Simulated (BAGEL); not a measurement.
# UHF/6-31G(d) (density fitting with qzvpp-jkfit, spherical functions) run of CH4ClSi (SMILES [SiH2]CCl)

What is the vertical electron affinity of CH4ClSi at UHF/6-31G* (density fitting with qzvpp-jkfit, spherical functions)? 

The calculation is run with BAGEL 1.2.2.

**1. The molecule**

The species is CH4ClSi (7 atoms), meant as a doublet with charge 0. SMILES: `[SiH2]CCl`. Geometry: relaxed at GFN2-xTB. This is one conformer, not always the lowest.

Bond lengths: Si1–C2 1.907 Å, C2–Cl3 1.791 Å, Si1–H4 1.453 Å, Si1–H5 1.458 Å, C2–H6 1.088 Å, C2–H7 1.090 Å. Angles: Si1–C2–Cl3 109.2°, Si1–C2–H6 113.5°, Si1–C2–H7 112.5°, Cl3–C2–H6 106.7°, Cl3–C2–H7 106.2°, C2–Si1–H4 111.2°, C2–Si1–H5 109.9°, H6–C2–H7 108.3°, H4–Si1–H5 116.2°.

**2. The energy at UHF/6-31G(d) (density fitting with qzvpp-jkfit, spherical functions)**

File calc.json:

```json
{ "bagel" : [

{
  "title" : "molecule",
  "basis" : "6-31gs.json",
  "df_basis" : "qzvpp-jkfit",
  "angstrom" : true,
  "geometry" : [
    { "atom" : "Si", "xyz" : [      -0.545550,       0.186730,      -1.006000 ] },
    { "atom" : "C", "xyz" : [       0.561640,      -0.080140,       0.523650 ] },
    { "atom" : "Cl", "xyz" : [       0.748560,      -1.837440,       0.815800 ] },
    { "atom" : "H", "xyz" : [      -1.797100,      -0.541410,      -0.881770 ] },
    { "atom" : "H", "xyz" : [      -0.656700,       1.611140,      -1.294190 ] },
    { "atom" : "H", "xyz" : [       1.563960,       0.327040,       0.409970 ] },
    { "atom" : "H", "xyz" : [       0.125200,       0.334090,       1.432550 ] }
  ]
},

{ "title" : "uhf", "nopen" : 1 },

{ "title" : "print", "file" : "orbitals.molden", "orbitals" : true }

]}
```

The basis set 6-31G* is read from a file made from the Basis Set Exchange's data (not shown).

On the command line:

```console
BAGEL_NUM_THREADS=1 BAGEL calc.json > calc.out
```

What it wrote:

```text
* using 1 threads per process

  ===============================================================
  ===============================================================

  *** Geometry ***

  { "atom" : "Si", "xyz" : [     -1.030940,      0.352869,     -1.901064 ] },
  { "atom" : "C", "xyz" : [      1.061346,     -0.151443,      0.989555 ] },
  { "atom" : "Cl", "xyz" : [      1.414573,     -3.472258,      1.541639 ] },
  { "atom" : "H", "xyz" : [     -3.396027,     -1.023117,     -1.666304 ] },
  { "atom" : "H", "xyz" : [     -1.240983,      3.044613,     -2.445665 ] },
  { "atom" : "H", "xyz" : [      2.955456,      0.618016,      0.774731 ] },
  { "atom" : "H", "xyz" : [      0.236594,      0.631339,      2.707127 ] },

  Number of auxiliary basis functions:      403

  Since a DF basis is specified, we compute 2- and 3-index integrals:
    o Being stored without compression. Storage requirement is 0.011 GB

  Number of basis functions:       58
  Number of electrons      :       41

    * METHOD: MOLECULE                             0.15

  *** Open-shell HF ***

  === Nuclear Repulsion ===
   132.9988306488

      * DIIS with orbital gradients will be used.

  === UHF iteration (6-31gs.json) ===
      0       -788.48307996          0.02060151           0.06
      1       -788.53619440          0.00570663           0.06
      2       -788.54119417          0.00188800           0.06
      3       -788.54193071          0.00066703           0.06
      4       -788.54205117          0.00018090           0.06
      5       -788.54206982          0.00006658           0.06
      6       -788.54207326          0.00002177           0.06
      7       -788.54207390          0.00000788           0.06
      8       -788.54207411          0.00000345           0.06
      9       -788.54207418          0.00000133           0.06
     10       -788.54207419          0.00000053           0.06
     11       -788.54207419          0.00000020           0.06
     12       -788.54207419          0.00000008           0.06
     13       -788.54207419          0.00000003           0.06
     14       -788.54207419          0.00000002           0.06
     15       -788.54207419          0.00000001           0.06
     16       -788.54207419          0.00000001           0.06
    * SCF iteration converged.

    * S^2 (UHF) is 0.7539

    * Permanent dipole moment:
           (    0.107357,    -0.837320,     0.090415) a.u.

    * METHOD: UHF                                  1.10

    * METHOD: PRINT                                0.01

  ===============================================================
```

Wall time 1.4 s (1 thread of Arm Neoverse V1, shared host); peak memory 0.083 GiB.

**3. The singlet anion, same level**

File input.json:

```json
{ "bagel": [

{
  "title": "molecule",
  "basis": "6-31gs.json",
  "df_basis": "qzvpp-jkfit",
  "angstrom": true,
  "geometry": [
    { "atom": "Si", "xyz": [      -0.545550,       0.186730,      -1.006000 ] },
    { "atom": "C", "xyz": [       0.561640,      -0.080140,       0.523650 ] },
    { "atom": "Cl", "xyz": [       0.748560,      -1.837440,       0.815800 ] },
    { "atom": "H", "xyz": [      -1.797100,      -0.541410,      -0.881770 ] },
    { "atom": "H", "xyz": [      -0.656700,       1.611140,      -1.294190 ] },
    { "atom": "H", "xyz": [       1.563960,       0.327040,       0.409970 ] },
    { "atom": "H", "xyz": [       0.125200,       0.334090,       1.432550 ] }
  ]
},

{
  "title": "hf",
  "charge": -1
},

{
  "title": "print",
  "file": "orbitals.molden",
  "orbitals": true
}

]}
```

The basis set 6-31G* is read from a file made from the Basis Set Exchange's data (not shown).

On the command line:

```console
BAGEL_NUM_THREADS=1 BAGEL input.json > input.out
```

What it wrote:

```text
* using 1 threads per process

  ===============================================================
  ===============================================================

  *** Geometry ***

  { "atom" : "Si", "xyz" : [     -1.030940,      0.352869,     -1.901064 ] },
  { "atom" : "C", "xyz" : [      1.061346,     -0.151443,      0.989555 ] },
  { "atom" : "Cl", "xyz" : [      1.414573,     -3.472258,      1.541639 ] },
  { "atom" : "H", "xyz" : [     -3.396027,     -1.023117,     -1.666304 ] },
  { "atom" : "H", "xyz" : [     -1.240983,      3.044613,     -2.445665 ] },
  { "atom" : "H", "xyz" : [      2.955456,      0.618016,      0.774731 ] },
  { "atom" : "H", "xyz" : [      0.236594,      0.631339,      2.707127 ] },

  Number of auxiliary basis functions:      403

  Since a DF basis is specified, we compute 2- and 3-index integrals:
    o Being stored without compression. Storage requirement is 0.011 GB

  Number of basis functions:       58
  Number of electrons      :       41

    * METHOD: MOLECULE                             0.15

  *** RHF ***

  === Nuclear Repulsion ===
   132.9988306488

      * DIIS with orbital gradients will be used.

  === RHF iteration (6-31gs.json) ===
      0       -788.46665729          0.01065936           0.03
      1       -788.51450092          0.00324599           0.03
      2       -788.51869998          0.00130576           0.03
      3       -788.51936797          0.00023892           0.03
      4       -788.51941251          0.00007253           0.03
      5       -788.51941986          0.00002415           0.03
      6       -788.51942090          0.00000738           0.03
      7       -788.51942099          0.00000245           0.03
      8       -788.51942100          0.00000063           0.03
      9       -788.51942100          0.00000025           0.03
     10       -788.51942100          0.00000009           0.03
     11       -788.51942100          0.00000003           0.03
     12       -788.51942100          0.00000001           0.03
     13       -788.51942100          0.00000000           0.03
    * SCF iteration converged.

    * Permanent dipole moment:
           (   -0.762166,     0.272254,    -2.109631) a.u.

    * METHOD: HF                                   0.54

    * METHOD: PRINT                                0.01

  ===============================================================
```

Wall time 0.82 s (1 thread of Arm Neoverse V1, shared host); peak memory 0.083 GiB.

**4. Outcome**

At UHF/6-31G* (density fitting with qzvpp-jkfit, spherical functions):

| quantity | value |
| --- | --- |
| doublet CH4ClSi: total energy | -788.54207 Eh |
| doublet CH4ClSi: dipole moment | 2.16 D |
| doublet CH4ClSi: ⟨S²⟩ | 0.754 |
| singlet anion: total energy | -788.51942 Eh |
| singlet anion: HOMO energy | -0.29 eV |
| singlet anion: LUMO energy | 9.19 eV |
| singlet anion: HOMO–LUMO gap (to an unbound level, set by the basis) | 9.47 eV |
| vertical electron affinity (to the singlet anion) | -0.616 eV |

What this shows: The anion lies 0.62 eV (14.2 kcal/mol) above the neutral: the electron isn't bound at this level, and such a value depends on the basis. Without diffuse functions anions come out too high. Hartree–Fock misses the correlation that binds many anions.
